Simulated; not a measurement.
Reactions of `FC1OCO1`.

Isolated molecules relaxed with PBE0-D4/def2-TZVP; ΔE leaves out vibrations. CBS: MP2 limit from def2 TZ/QZ plus the TZ coupled-cluster correction, frozen cores. This one scheme is used for every species, atoms too. Functionals use def2-TZVPP. B3LYP here is the variant with VWN-RPA as its local correlation; programs differ in this. No spin–orbit coupling; open shells (•) take unrestricted orbitals. Spin–orbit coupling would lower the free atoms: a little for C, F, O. One conformer a species, not always the lowest.

```tsv
reaction	B3LYP-D4 (kcal/mol)	HF/CBS(def2) (kcal/mol)
`FC1OCO1` → 2 C• + F• + 3 H• + 2 O•	768.9	516.7
`FC1OCO1` + H₂ → `C1OCO1` + H–F	-5.4	-7.5
`FC1OCO1` + H₂S → `SC1OCO1` + H–F	6.6	12.6
`FC1OCO1` → `OC(O)=CF`	-7.1	-1.4
`FC1OCO1` → `O=CC(O)F`	-16.9	-14.0
```

Question: Give the CCSD(T)/CBS values in the same order. (Estimate.)

Answer: the program gave: 773.4, -7.7, 4.7, -4.5, -15.1 kcal/mol.

Largest T1 diagnostic: 0.014, for `O=CC(O)F`.

Wall times of runs on species here: PBE0-D4/def2-TZVP vibrational analysis (8 runs), 0.15 s to 2.9 min each. They ran on 2 threads of various Arm Neoverse and Intel Xeon processors (where recorded). Some shared hosts; development build.
